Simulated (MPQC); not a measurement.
# CH2BN (SMILES B1C=N1): levels of theory compared

Aim: a comparison of 6 runs (HF/STO-3G, HF/3-21G, HF/def2-SVP, HF/aug-cc-pVDZ, SVWN5/6-31G*, PBE0/def2-SVP) of CH2BN. 

The results are computed with MPQC 2.3.1.

**1. The system as given**

CH2BN has 5 atoms, charge 0, and is taken as a singlet. SMILES: `B1C=N1`. The shape comes from GFN2-xTB, which is rough for such elements, and wasn't checked as a minimum.

Bond lengths: B1–C2 1.457 Å, B1–N3 1.444 Å, C2–N3 1.300 Å, B1–H4 1.146 Å, C2–H5 1.069 Å. Angles: B1–C2–N3 62.8°, C2–B1–N3 53.3°, B1–N3–C2 63.9°, B1–C2–H5 165.5°, N3–C2–H5 131.7°, C2–B1–H4 159.4°, N3–B1–H4 147.3°.

**2. Energy and forces at HF/STO-3G (run 1)**

mol.in

```
molecule<Molecule>: (
   symmetry = c1
   unit = bohr
   { atoms geometry } = {
      B  [ -1.31369981    -0.23884248    -0.49981366 ]
      C  [ 1.15602106     0.56788160     0.41377443 ]
      N  [ 0.69284919    -1.84552543     0.41405789 ]
      H  [ -3.31985196    -0.10714747    -1.30485589 ]
      H  [ 2.78468152     1.62361489     0.97681833 ]
   }
)
basis<GaussianBasisSet>: (
   name = "STO-3G"
   molecule = $:molecule
   basisdir = "."
   puream = yes
)
mpqc: (
   checkpoint = no
   savestate = no
   restart = no
   do_energy = yes
   do_gradient = yes
   optimize = no
   mole<CLHF>: (
      molecule = $:molecule
      basis = $:basis
      total_charge = 0
      memory = 1000000000
      print_evals = yes
      print_npa = yes
      maxiter = 120
      value_accuracy = 1e-08
      guess_wavefunction<CLHF>: (
         molecule = $:molecule
         total_charge = 0
         memory = 1000000000
         value_accuracy = 1e-3
         basis<GaussianBasisSet>: (
            name = "3-21G"
            molecule = $:molecule
         )
      )
   )
)
```

The basis set STO-3G is read from a file made from the Basis Set Exchange's data (not shown).

Launch:

```
$ mpqc mol.in > mol.out
```

Standard output:

```text
MPQC: Massively Parallel Quantum Chemistry
                                   Version 2.3.1

  Using IntegralV3 by default for molecular integrals evaluation

      CLSCF::init: total charge = 0

      docc = [ 10 ]
      nbasis = 31

  CLSCF::init: total charge = 0

  docc = [ 10 ]
  nbasis = 17

  Molecular formula CH2BN

  MPQC options:
    matrixkit     = <ReplSCMatrixKit>
    restart       = no
    checkpoint    = no
    savestate     = no
    do_energy     = yes
    do_gradient   = yes
    optimize      = no
    write_pdb     = no
    print_mole    = yes
    print_timings = yes

  SCF::compute: energy accuracy = 1.0000000e-08

  nuclear repulsion energy =   51.7348568965

[... 19 lines left out ...]
      iter     3 energy = -117.4085857359 delta = 2.25877e-02
[... 18 lines left out ...]
  iter     1 energy = -116.6103792503 delta = 4.21527e-01
[... 3 lines left out ...]
  iter     5 energy = -116.6152280389 delta = 3.59875e-04
[... 3 lines left out ...]
  iter     9 energy = -116.6152285668 delta = 4.56691e-06
[... 3 lines left out ...]
  iter    13 energy = -116.6152285654 delta = 4.87275e-08
[... 24 lines left out ...]
  Gradient of the MolecularEnergy:
[... 87 lines left out ...]
  input:                      0.01 0.01
```

Wall time 0.16 s (1 thread of Arm Neoverse V2, shared host).

**3. Energy and gradient at HF/3-21G (run 2)**

run.in

```
molecule<Molecule>: (
    symmetry = c1
    unit = angstrom
    { atoms geometry } = {
        B  [ -0.695180      -0.126390      -0.264490 ]
        C  [ 0.611740       0.300510       0.218960 ]
        N  [ 0.366640      -0.976610       0.219110 ]
        H  [ -1.756790      -0.056700      -0.690500 ]
        H  [ 1.473590       0.859180       0.516910 ]
    }
)
basis<GaussianBasisSet>: (
    name = "3-21G"
    molecule = $:molecule
    basisdir = "."
    puream = yes
)
mpqc: (
    checkpoint = no
    savestate = no
    restart = no
    do_energy = yes
    do_gradient = yes
    optimize = no
    mole<CLHF>: (
        molecule = $:molecule
        basis = $:basis
        total_charge = 0
        memory = 1000000000
        print_evals = yes
        print_npa = yes
        maxiter = 120
        value_accuracy = 1e-08
        guess_wavefunction<ExtendedHuckelWfn>: (
            molecule = $:molecule
            total_charge = 0
            multiplicity = 1
            basis<GaussianBasisSet>: (
                name = "STO-3G"
                molecule = $:molecule
            )
        )
    )
)
```

The basis set 3-21G is read from a file made from the Basis Set Exchange's data (not shown).

Launch:

```
$ mpqc -o run.out run.in
```

Standard output:

```text
MPQC: Massively Parallel Quantum Chemistry
                                   Version 2.3.1

  Using IntegralV3 by default for molecular integrals evaluation

  CLSCF::init: total charge = 0

  docc = [ 10 ]
  nbasis = 31

  Molecular formula CH2BN

  The following keywords in "run.in" were ignored:
    mpqc:mole:guess_wavefunction:multiplicity

  MPQC options:
    matrixkit     = <ReplSCMatrixKit>
    restart       = no
    checkpoint    = no
    savestate     = no
    do_energy     = yes
    do_gradient   = yes
    optimize      = no
    write_pdb     = no
    print_mole    = yes
    print_timings = yes

  SCF::compute: energy accuracy = 1.0000000e-08

  nuclear repulsion energy =   51.7348606551

[... 22 lines left out ...]
  iter     3 energy = -116.4882589145 delta = 1.91391e-01
[... 2 lines left out ...]
  iter     6 energy = -117.4265911503 delta = 7.24611e-03
[... 2 lines left out ...]
  iter     9 energy = -117.4275203016 delta = 6.07982e-04
[... 2 lines left out ...]
  iter    12 energy = -117.4275246736 delta = 1.07732e-05
[... 2 lines left out ...]
  iter    15 energy = -117.4275246760 delta = 3.59142e-07
[... 2 lines left out ...]
  iter    18 energy = -117.4275246760 delta = 1.26621e-08
[... 23 lines left out ...]
  Gradient of the MolecularEnergy:
[... 51 lines left out ...]
  SCF Parameters:
    maxiter = 120
    density_reset_frequency = 10
    level_shift = 0.000000

  CLSCF Parameters:
    charge = 0.0000000000
    ndocc = 10
    docc = [ 10 ]

                               CPU Wall
mpqc:                         0.39 0.39
  NAO:                        0.00 0.00
  calc:                       0.38 0.38
    compute gradient:         0.06 0.06
      nuc rep:                0.00 0.00
      one electron gradient:  0.00 0.00
      overlap gradient:       0.01 0.01
      two electron gradient:  0.05 0.05
        contribution:         0.04 0.04
        setup:                0.00 0.00
    vector:                   0.33 0.33
[... 5 lines of this table left out ...]
        ao_gmat:              0.30 0.30
        init pmax:            0.00 0.00
        local data:           0.00 0.00
        setup:                0.00 0.00
        sum:                  0.00 0.00
        symm:                 0.00 0.00
  input:                      0.01 0.01
```

It took 0.46 s on 1 thread of Arm Neoverse V2, shared host.

Runs 3 to 5 aren't shown in full; the table further down has their settings and results.

**4. Energy and forces at PBE0/def2-SVP (run 6)**

run.in

```
% CH2BN
molecule<Molecule>: (
  symmetry = c1
  unit = angstrom
  { atoms geometry } = {
    B  [ -0.695180      -0.126390      -0.264490 ]
    C  [ 0.611740       0.300510       0.218960 ]
    N  [ 0.366640      -0.976610       0.219110 ]
    H  [ -1.756790      -0.056700      -0.690500 ]
    H  [ 1.473590       0.859180       0.516910 ]
  }
)
basis<GaussianBasisSet>: (
  name = "def2-SVP"
  molecule = $:molecule
  basisdir = "."
  puream = yes
)
mpqc: (
  checkpoint = no
  savestate = no
  restart = no
  do_energy = yes
  do_gradient = yes
  optimize = no
  mole<CLKS>: (
    molecule = $:molecule
    basis = $:basis
    total_charge = 0
    memory = 1000000000
    print_evals = yes
    print_npa = yes
    maxiter = 120
    value_accuracy = 1e-08
    functional<SumDenFunctional>: (
      a0 = 0.25
      coefs = [ 0.75 1 ]
      funcs: [ <PBEXFunctional>: () <PBECFunctional>: () ]
    )
    integrator<RadialAngularIntegrator>: ( grid = xfine )
    guess_wavefunction<CLHF>: (
      molecule = $:molecule
      total_charge = 0
      memory = 1000000000
      value_accuracy = 1e-3
      basis<GaussianBasisSet>: (
        name = "STO-3G"
        molecule = $:molecule
      )
    )
  )
)
```

The basis set def2-SVP is read from a file made from the Basis Set Exchange's data (not shown).

Launch:

```
$ mpqc -o run.out run.in
```

Standard output:

```text
MPQC: Massively Parallel Quantum Chemistry
                                   Version 2.3.1

  Using IntegralV3 by default for molecular integrals evaluation

      CLSCF::init: total charge = 0

      docc = [ 10 ]
      nbasis = 17

  CLSCF::init: total charge = 0

  docc = [ 10 ]
  nbasis = 52

  Molecular formula CH2BN

  MPQC options:
    matrixkit     = <ReplSCMatrixKit>
    restart       = no
    checkpoint    = no
    savestate     = no
    do_energy     = yes
    do_gradient   = yes
    optimize      = no
    write_pdb     = no
    print_mole    = yes
    print_timings = yes

  SCF::compute: energy accuracy = 1.0000000e-08

  nuclear repulsion energy =   51.7348606551

[... 17 lines left out ...]
      iter     1 energy = -116.3271022057 delta = 4.00952e-01
[... 8 lines left out ...]
      total scf energy = -116.6152170769
[... 15 lines left out ...]
  Integrated electron density error = 0.000008845519
[... 4 lines left out ...]
  iter     5 energy = -118.6126552348 delta = 1.24929e-03
[... 4 lines left out ...]
  Integrated electron density error = -0.000000049681
[... 1 line left out ...]
  Integrated electron density error = -0.000000049576
[... 1 line left out ...]
  Integrated electron density error = -0.000000049576
  iter    10 energy = -118.6127156831 delta = 8.61873e-07
  Integrated electron density error = -0.000000049570
[... 1 line left out ...]
  Integrated electron density error = -0.000000049570
[... 1 line left out ...]
  Integrated electron density error = -0.000000049569
[... 16 lines left out ...]
  Integrated electron density error = -0.000000051692
[... 8 lines left out ...]
  Gradient of the MolecularEnergy:
[... 99 lines left out ...]
  input:                       0.01  0.01
```

Wall time 17 s (1 thread of Arm Neoverse V2, shared host); peak memory 0.14 GiB.

**5. The series**

| run | level | starting guess | integration grid | energy (Eh) | HOMO energy (eV) | LUMO energy (eV) | HOMO–LUMO gap (eV) | wall time |
| --- | --- | --- | --- | --- | --- | --- | --- | --- |
| 1 | HF/STO-3G | 3-21G | – | -116.615229 | -8.94 | 7.61 | 16.56 | 0.16 s |
| 2 | HF/3-21G | huckel STO-3G | – | -117.427525 | -10.66 | 4.02 | 14.68 | 0.46 s |
| 3 | HF/def2-SVP | STO-2G | – | -118.025080 | -10.77 | 3.67 | 14.44 | 2.3 s |
| 4 | HF/aug-cc-pVDZ | STO-3G | – | -118.130629 | -10.72 | 1.01 | 11.73 | 16 s |
| 5 | SVWN5/6-31G* (spherical functions) | MINI (Huzinaga) | xfine | -117.745359 | -5.77 | -2.14 | 3.63 | 6.6 s |
| 6 | PBE0/def2-SVP | STO-3G | xfine | -118.612716 | -7.32 | -0.85 | 6.47 | 17 s |

**6. Summary of results**

| quantity | value |
| --- | --- |
| run 6: total energy | -118.61272 Eh |
| run 6: HOMO energy | -7.32 eV |
| run 6: LUMO energy | -0.85 eV |
| run 6: HOMO–LUMO gap | 6.47 eV |
| run 6: largest force on an atom | 1.951 eV/Å |

The HOMO–LUMO gap runs from 3.63 eV (SVWN5/6-31G*) to 16.56 eV (HF/STO-3G). Totals of different functionals can't be ranked against each other. All runs together took 43 s, the longest 17 s.
